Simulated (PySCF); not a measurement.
Isomers of C3H5N, mass 55.042 u with the commonest isotopes. The calculation used PBE0-D3(BJ)/def2-SVP geometry optimisation, gas phase in PySCF 2.14.0. One conformer each, none proved a minimum here; rigid rotors.

Task: Order these by rotational constant C, largest first.
A. `[CH2:1]=[CH:2][N:3]=[CH2:4]` with C1–C2–N3–C4 180°
B. `[NH2:1][CH:2]1[CH:3]=[CH:4]1` with H–N1–C2–C3 -94° and 24°
C. `[CH:1]#[C:2][CH2:3][NH2:4]` with C2–C3–N4–H 58° and -58° (propargylamine)

Result: B (6176 MHz), A (4438 MHz), C (4171 MHz).

Task: Order these by dipole moment, largest first.
A. `[H]/[N:4]=[CH:3]\[CH:2]=[CH2:1]` with C1–C2–C3–N4 180°
B. `[NH2:1][CH:2]1[CH:3]=[CH:4]1` with H–N1–C2–C3 -94° and 24°
C. ethyl cyanide (`CCC#N`)
D. `[CH:1]#[C:2][CH2:3][NH2:4]` with C2–C3–N4–H 58° and -58° (propargylamine)

Result: C (3.90 D), A (2.52 D), B (1.42 D), D (0.79 D).

Task: Order these by rotational constant B, largest first.
A. `[CH2:1]=[CH:2][N:3]=[CH2:4]` with C1–C2–N3–C4 180°
B. `[CH:1]#[C:2][CH2:3][NH2:4]` with C2–C3–N4–H 58° and -58° (propargylamine)
C. `CCC#N` (ethyl cyanide)
D. `[NH2:1][CH:2]1[CH:3]=[CH:4]1` with H–N1–C2–C3 -94° and 24°

Result: D (6854 MHz), A (4888 MHz), C (4690 MHz), B (4592 MHz).

| SMILES | point group | Ia (u·Å²) | Ib (u·Å²) | Ic (u·Å²) | κ | μa (D) | μb (D) | μc (D) |
| --- | --- | --- | --- | --- | --- | --- | --- | --- |
| NC1C=C1 | – | 23.60 | 73.74 | 81.83 | -0.91 | 0.53 | 1.14 | 0.68 |
| C#CCN | Cs | 16.88 | 110.05 | 121.17 | -0.97 | 0.52 | 0.60 | 0.00 |
| CCC#N | Cs | 17.97 | 107.75 | 119.40 | -0.96 | 3.72 | 1.19 | 0.00 |
| C=CN=C | Cs | 10.48 | 103.40 | 113.88 | -0.98 | 0.35 | 1.35 | 0.01 |
| [H]/N=C\C=C | Cs | 11.44 | 110.70 | 122.14 | -0.98 | 2.36 | 0.89 | 0.00 |

Cost: 5 timed runs behind this (PBE0-D3(BJ)/def2-SVP geometry optimisation; inputs of 9 atoms) took 7.8 to 18 s of wall time each (median 13 s), on one thread of Arm Neoverse V1 (where recorded). Some hosts were shared, so the times are rough.
